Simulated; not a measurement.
Input file:

```yaml
crystal:
  periodic: [false, false, false]
  atoms:
    - {symbol: O, position_ang: [0.064578, -0.229774, 0.958786]}
    - {symbol: B, position_ang: [-0.100327, -0.147616, -0.340228]}
    - {symbol: P, position_ang: [-0.023680, -0.144825, -2.084574]}
    - {symbol: H, position_ang: [0.059429, 0.522215, 1.466016]}
basis:
  gaussian: {orbitals: cc-pVDZ}
magnetization: {spin_polarized: false, initial_magnetization: 1}
correlation: {method: fic_mrcisd_q, electrons: outside_noble_gas, active_space: {window: {electrons: 3, orbitals: 3}, states: [{multiplicity: 2, weights: [1, 1]}], root: 2}}
```

```sh
$ dft run in.yaml --threads 1 --pin off --events-out ev --progress --plain --max-ram 2393MiB
```

One thing in this input was set wrong on purpose, beside settings that are merely unusual. What is the gravest fault, and what does the program do?

Root beyond the states. How the run ends: refused.
```
Error: the active space averages no state 2, counted from zero
```

The calculation behind this (4 atoms in its input) lasted 0.03 s of wall time on one thread of Arm Neoverse V1. The host was shared with other jobs. The program was a development build.
